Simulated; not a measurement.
Born–Oppenheimer molecular dynamics of F2H2Si (5 atoms, charge 0, multiplicity 1). It starts at the highest image of a converged band. Of that band: Neighbouring images differ by up to 1.6 eV, so the band resolves the path poorly. A vibrational analysis at the climbing image gives one clearly imaginary mode, 1200i cm⁻¹: a first-order saddle point.

These are results of RKS PBE0-D4/def2-SVP, not measurements.

```
ensemble                      : NVE (velocity Verlet)
time step                     : 0.5 fs
steps asked                   : 200
starting velocities drawn for : 100 K
seed                          : 10645
```

First frame:

```xyz
5
Properties=species:S:1:pos:R:3
Si -0.307 0.044 0.303
H 0.962 -0.048 1.376
F 1.631 -0.005 0.438
H -0.486 1.173 -0.679
F -0.619 -1.270 -0.602
```

What does the run give?

The run went to its last step.

```yaml
steps_done: 200
time_covered: 100 fs
mean_temperature_over_the_second_half: 4279 K
spread_of_the_potential_energy_over_the_second_half: 129.3 meV per atom
mean_potential_energy_of_the_second_half_above_the_start: -324.4 meV per atom
```

The conserved energy stayed within 1.6 meV per atom of its start (net change -0.27 meV per atom), so the integration is sound. The system heated up, since it started high on the potential surface and ran downhill. A run of 0.1 ps of so small a system gives no equilibrium averages. The orbitals stay closed-shell, which can raise the energy where a bond breaks towards radicals; this wasn't checked here.

What happens to the structure?

The step under study would form H2–F3 and break Si1–H2, Si1–F3. These pairs go: H2–F3 1.15 → 2.61 Å, Si1–H2 1.66 → 1.37 Å, Si1–F3 1.94 → 1.70 Å. In the last frame they stand as before the step (other bonds may differ from the relaxed reactants and products). These pairs come and go: their bonding changes 6 times, last at 64 of 100 fs, so the outcome isn't settled. It ends as one piece, F2H2Si. Pairs count as bonded within 1.25 times the sum of covalent radii (0.12 Å more for H–H). The details hang on the random start.

How do temperature and energy run in time?


| time (fs) | T (K) | potential energy less start (eV) | conserved less start (meV/atom) |
| --- | --- | --- | --- |
| 0.0 | 100 | 0.000 | 0.00 |
| 8.0 | 189 | -0.034 | 0.05 |
| 16.0 | 4540 | -1.722 | -0.05 |
| 24.0 | 6236 | -2.381 | -0.33 |
| 32.0 | 3381 | -1.274 | -0.44 |
| 40.0 | 5000 | -1.903 | -0.62 |
| 48.0 | 4675 | -1.774 | 0.07 |
| 56.0 | 4739 | -1.803 | -0.79 |
| 64.0 | 3298 | -1.240 | 0.03 |
| 72.0 | 2452 | -0.911 | 0.17 |
| 80.0 | 7561 | -2.897 | -0.63 |
| 88.0 | 2839 | -1.063 | -0.17 |
| 96.0 | 3234 | -1.217 | -0.34 |

Run time: 3.4 min on 1 thread of Arm Neoverse V2, on a shared host, peak memory 0.099 GiB.
